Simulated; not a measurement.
# Surface energy of the (110) face (lowest termination tried) of zinc-blende GaN (metastable phase) at several levels of theory

No measured value is used here.

| level (code) | value (J/m²) |
|---|---|
| PBE | 1.70 |
| PBEsol | 1.94 |
| r²SCAN | (withheld) |

### Question
Fill in the missing entries.

### Answer

- r²SCAN, value (J/m²): 2.02

Computed faces are unreconstructed. Each level is taken at its own relaxed cell. The program's density-functional and Hartree–Fock values are scalar-relativistic unless marked +SOC, with PAW data made under PBE.
